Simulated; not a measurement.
AlH, closed-shell singlet (the spin of the measured ground state), most abundant isotopes (1.0078 and 26.9815 u). Constants from fifth-degree fits in 1/R to seven points on the lowest solution found; no spin–orbit coupling, no relativity up to Kr; ω_e x_e and α_e move by some per cent with the fit.

Cores are frozen in the correlated methods.

Codes used: the program with Gaussian orbitals. Each number belongs to the level named beside it.

Total energies (hartree; each atom in its lowest state at that level) and vibrational constants (cm⁻¹):

```json
[
 {"level": "PBE/def2-TZVPP", "E(AlH) at r_e": "-242.837859", "E(H)": "-0.499616", "E(Al)": "-242.227635", "ω_e": "1586", "ω_e x_e": "25"},
 {"level": "B3LYP/def2-TZVPP", "E(AlH) at r_e": "-243.006148", "E(H)": "-0.502154", "E(Al)": "-242.387606", "ω_e": "1638", "ω_e x_e": "26"},
 {"level": "wB97M-V/def2-TZVPP", "E(AlH) at r_e": "-242.961178", "E(H)": "-0.494111", "E(Al)": "-242.347410", "ω_e": "1650", "ω_e x_e": "26"},
 {"level": "CCSD(T)/def2-QZVPP", "E(AlH) at r_e": "-242.550886", "E(H)": "-0.499983", "E(Al)": "-241.934219", "ω_e": "1690", "ω_e x_e": "29"}
]
```

Task: Work out D_e and D₀ in eV.

Result: 
D_e = E(H) + E(Al) − E(molecule), times 27.2114 eV; D₀ = D_e − (ω_e/2 − ω_e x_e/4)/8065.54.
- PBE/def2-TZVPP: D_e = 3.010, zero point 0.098, D₀ = 2.912 eV
- B3LYP/def2-TZVPP: D_e = 3.167, zero point 0.101, D₀ = 3.066 eV
- wB97M-V/def2-TZVPP: D_e = 3.256, zero point 0.101, D₀ = 3.155 eV
- CCSD(T)/def2-QZVPP: D_e = 3.175, zero point 0.104, D₀ = 3.071 eV
No counterpoise correction is made.

Doubts at one or more of the structures used: a restricted determinant that unrestricted orbitals would lower (CCSD(T)/def2-QZVPP).
